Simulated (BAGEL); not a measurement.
# FCI/STO-3G (density fitting with cc-pvqz-jkfit) run of NS (Mononitrogen monosulfide)

Aim: the vertical doublet–quartet gap of NS (Mononitrogen monosulfide) at FCI/STO-3G (density fitting with cc-pvqz-jkfit), from 2 runs. 

Program for the calculation: BAGEL 1.2.2.

4 further runs of the same task are left out: 4 that didn't finish. Runs told in other sessions of the task aren't counted.

## Step 1: The molecule

The species is NS (2 atoms), meant as a doublet with charge 0. SMILES: `[N]=S`. The shape is that of a PBE0-D4/def2-TZVP optimisation.

Bond lengths: N1–S2 1.486 Å.

## Step 2: The energy at FCI/STO-3G (density fitting with cc-pvqz-jkfit)

Contents of calc.json:

```json
{ "bagel": [

{
  "title": "molecule",
  "basis": "sto-3g",
  "df_basis": "cc-pvqz-jkfit",
  "angstrom": true,
  "geometry": [
    { "atom": "N", "xyz": [    0.000000,    0.000000,   -0.011220 ] },
    { "atom": "S", "xyz": [    0.000000,    0.000000,    1.474400 ] }
  ]
},
{ "title": "hf", "charge": 1 },
{ "title": "fci", "nstate": 1, "ncore": 6, "nspin": 1 }

]}
```

On the command line:

```sh
$ BAGEL_NUM_THREADS=1 BAGEL calc.json > calc.out
```

Log:

```text
* using 1 threads per process

  ===============================================================
  ===============================================================

  *** Geometry ***

  { "atom" : "N", "xyz" : [      0.000000,      0.000000,     -0.021203 ] },
  { "atom" : "S", "xyz" : [      0.000000,      0.000000,      2.786212 ] },

  Number of auxiliary basis functions:      254

  Since a DF basis is specified, we compute 2- and 3-index integrals:
    o Being stored without compression. Storage requirement is 0.000 GB

  Number of basis functions:       14
  Number of electrons      :       23

    * METHOD: MOLECULE                             0.04

  *** RHF ***

  === Nuclear Repulsion ===
    39.8943522536

      * DIIS with orbital gradients will be used.

  === RHF iteration (sto-3g) ===
      0       -446.57549020          0.00967658           0.00
      1       -446.57780028          0.01064155           0.00
      2       -446.58231623          0.00205838           0.00
      3       -446.58282015          0.00059995           0.00
      4       -446.58289620          0.00010959           0.00
      5       -446.58289919          0.00000220           0.00
      6       -446.58289919          0.00000038           0.00
      7       -446.58289919          0.00000001           0.00
      8       -446.58289919          0.00000000           0.00
    * SCF iteration converged.

    * Permanent dipole moment:
           (    0.000000,    -0.000000,    -0.425876) a.u.

    * METHOD: HF                                   0.04

  ---------------------------
        FCI calculation
  ---------------------------

  Performs exactly the same way as Knowles & Handy 1984 CPL

  o alpha-beta strings
      length:            84
  o size of the space
      determinant space:  1568
      spin-adapted space: 1008

  o single displacement lists (alpha)
      length:           504
  o single displacement lists (beta)
      length:          1120

     guess   0:   closed 11111...             open ......1.

  === FCI iteration ===

      0  0      -446.80909736     1.17e-02      0.00
      1  0      -446.91762746     5.73e-03      0.00
      2  0      -446.94522633     2.09e-03      0.00
      3  0      -446.94903671     7.90e-04      0.00
      4  0      -446.94967881     3.63e-04      0.00
      5  0      -446.94979603     1.70e-04      0.00
      6  0      -446.94982116     7.37e-05      0.00
      7  0      -446.94982620     3.37e-05      0.00
      8  0      -446.94982693     1.95e-05      0.00
      9  0      -446.94982721     5.63e-06      0.00
     10  0      -446.94982724     2.24e-06      0.00
     11  0      -446.94982724     7.63e-07      0.00
     12  0      -446.94982724     2.27e-07      0.00
     13  0      -446.94982724     6.84e-08      0.00
     14  0      -446.94982724     1.92e-08      0.00
     15  0      -446.94982724     7.33e-09      0.00
     16  0      -446.94982724     2.84e-09      0.00
     17  0      -446.94982724     8.74e-10      0.00
     18  0      -446.94982724     2.63e-10      0.00
     19  0 *    -446.94982724     8.14e-11      0.00

     * ci vector, state   0, <S^2> = 0.7500
       22222.a.    -0.9417582513
       2222.2a.     0.1752091335
       222aba2.     0.1124002463
       222a2.2.    -0.1119493763
       222aab2.     0.0705569795
       222a.22.     0.0629174476
       22ba2.2a     0.0539116472
       2222aab.    -0.0513650469
       2222aba.    -0.0507122689
       22b2abaa     0.0503656039

    * METHOD: FCI                                  0.02

  ===============================================================
```

It took 0.22 s on 1 thread of Arm Neoverse V1, shared host.

## Step 3: The quartet at the same level

Contents of fci.json:

```json
{ "bagel": [

{
  "title": "molecule",
  "basis": "sto-3g",
  "df_basis": "cc-pvqz-jkfit",
  "angstrom": "true",
  "geometry": [
    { "atom": "N", "xyz": [    0.000000,    0.000000,   -0.011220 ] },
    { "atom": "S", "xyz": [    0.000000,    0.000000,    1.474400 ] }
  ]
},
{
  "title": "hf",
  "charge": 1
},
{
  "title": "fci",
  "nstate": 1,
  "ncore": 6,
  "nspin": 3
}

]}
```

On the command line:

```sh
$ BAGEL_NUM_THREADS=1 BAGEL fci.json > fci.out
```

Log:

```text
* using 1 threads per process

  ===============================================================
  ===============================================================

  *** Geometry ***

  { "atom" : "N", "xyz" : [      0.000000,      0.000000,     -0.021203 ] },
  { "atom" : "S", "xyz" : [      0.000000,      0.000000,      2.786212 ] },

  Number of auxiliary basis functions:      254

  Since a DF basis is specified, we compute 2- and 3-index integrals:
    o Being stored without compression. Storage requirement is 0.000 GB

  Number of basis functions:       14
  Number of electrons      :       23

    * METHOD: MOLECULE                             0.03

  *** RHF ***

  === Nuclear Repulsion ===
    39.8943522536

      * DIIS with orbital gradients will be used.

  === RHF iteration (sto-3g) ===
      0       -446.57549020          0.00967658           0.00
      1       -446.57780028          0.01064155           0.00
      2       -446.58231623          0.00205838           0.00
      3       -446.58282015          0.00059995           0.00
      4       -446.58289620          0.00010959           0.00
      5       -446.58289919          0.00000220           0.00
      6       -446.58289919          0.00000038           0.00
      7       -446.58289919          0.00000001           0.00
      8       -446.58289919          0.00000000           0.00
    * SCF iteration converged.

    * Permanent dipole moment:
           (    0.000000,    -0.000000,    -0.425876) a.u.

    * METHOD: HF                                   0.04

  ---------------------------
        FCI calculation
  ---------------------------

  Performs exactly the same way as Knowles & Handy 1984 CPL

  o alpha-beta strings
      length:            78
  o size of the space
      determinant space:  560
      spin-adapted space: 504

  o single displacement lists (alpha)
      length:           112
  o single displacement lists (beta)
      length:          1400

     guess   0:   closed 111.1...             open ...1.11.

  === FCI iteration ===

      0  0      -446.71375115     1.31e-02      0.00
      1  0      -446.78436269     4.30e-03      0.00
      2  0      -446.79028573     1.08e-03      0.00
      3  0      -446.79064864     3.02e-04      0.00
      4  0      -446.79069053     9.68e-05      0.00
      5  0      -446.79069378     2.81e-05      0.00
      6  0      -446.79069401     1.06e-05      0.00
      7  0      -446.79069404     3.01e-06      0.00
      8  0      -446.79069405     6.79e-07      0.00
      9  0      -446.79069405     1.88e-07      0.00
     10  0      -446.79069405     5.23e-08      0.00
     11  0      -446.79069405     1.48e-08      0.00
     12  0      -446.79069405     3.16e-09      0.00
     13  0      -446.79069405     9.19e-10      0.00
     14  0      -446.79069405     2.32e-10      0.00
     15  0 *    -446.79069405     8.78e-11      0.00

     * ci vector, state   0, <S^2> = 3.7500
       222a2aa.    -0.9563757563
       222aa2a.    -0.2282226273
       22baa2aa    -0.0637722362
       22.a2aa2    -0.0593895633
       22aa2aab    -0.0587954842
       22ba2aaa     0.0582830208

    * METHOD: FCI                                  0.01

  ===============================================================
```

It took 0.2 s on 1 thread of Arm Neoverse V1, shared host.

## Step 4: Results

Level: FCI/STO-3G (density fitting with cc-pvqz-jkfit), 6 core orbitals frozen.

| quantity | value |
| --- | --- |
| doublet: total energy | -446.94983 Eh |
| quartet: total energy | -446.79069 Eh |
| vertical energy of the quartet above the doublet | 4.330 eV |

In words: At this shape the quartet lies 4.33 eV (418 kJ/mol) above the doublet. In a minimal basis such a difference can be off by several eV, whatever the method.
